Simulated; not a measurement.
**How far each method lies from UCCSDT(Q) for BGe, quartet**

Geometry: that of the BGe⁻, triplet, kept fixed.

```xyz
2

Ge    0.0000    0.0000    0.0000
B     0.0000    0.0000    1.9158
```

Basis aug-cc-pVTZ. Only valence electrons are correlated (noble-gas cores and the filled d shells of p-block atoms frozen), which leaves 7 electrons in 90 orbitals. R marks a restricted (for open shells ROHF) determinant, U an unrestricted one. Active spaces: valence = (7e, 8o) chosen from the atoms' valence shells. No spin–orbit coupling is included, and no scalar relativity.

Full CI isn't at hand for all of this; UCCSDT(Q) serves as the reference, and is uncertain by about the last step of the cluster series. The frozen core follows each run's orbitals, which can shift R against U totals by a few meV for light atoms and by up to 0.1 eV past Ca.

The UHF ⟨S²⟩ is 3.756, the T1 diagnostic (RCCSD) is 0.0440 and the largest doubles amplitude (RCCSD) is 0.057. The T1 diagnostic (UCCSD) is 0.0410.

| level | E − E(UHF) (eV) |
| --- | --- |
| UMP2 | -3.4787 |
| UCCSD | -4.1770 |
| UCCSD(T) | -4.4359 |

Task: Estimate how far UCCSDT(Q) in aug-cc-pVTZ lies from UCCSD(T). The table doesn't fix it; the size of (T) and the diagnostics are the guide.

Result: UCCSDT(Q) in aug-cc-pVTZ lies 2.52 mEh below UCCSD(T), which is 26 % of the (T) step (-9.52 mEh). T1 is raised, and the rest is a large part of (T). The miss exceeds 1 kcal/mol.

The other levels:

```json
{"level": "UCCSDT", "E − E(UCCSDT(Q)) (mEh)": "0.71", "wall time": "–"}
```

Run but not shown, since their state, orbitals or frozen core can't be matched to the reference's or they repeat it: RHF, RMP2, RCCSD, RCCSD(T), BCCD(T), RCCSDT, RCCSDT(Q), CASSCF (valence space), NEVPT2 (valence space), MRCISD (valence space), MRCISD+Q (valence space).

Natural occupations of CASSCF (valence space) about the gap: 1.976 1.920 1.011 0.981 0.981 0.053 0.053 0.027; effectively unpaired electrons, Σ n²(2−n)², 3.05.

Timing: 83 timed runs behind this (inputs of 2 atoms; 1 unconverged or failed) lasted 3.4 s to 4 min of wall time each (median 18 s), on 1 to 2 threads of AMD EPYC 7R13, plus one NVIDIA H100 GPU for 67 of the runs. For example: BCCD(T)/aug-cc-pVTZ (5 runs), 11 to 47 s each on 1 to 2 threads, plus one NVIDIA H100 GPU for 4 of the runs; CCSDT(Q)/aug-cc-pVTZ (9 runs), 10 to 95 s each on one NVIDIA H100 GPU, with 2 threads. The times give a sense of scale, and aren't a controlled comparison. The hosts and some GPUs were shared, and the program was a development build.
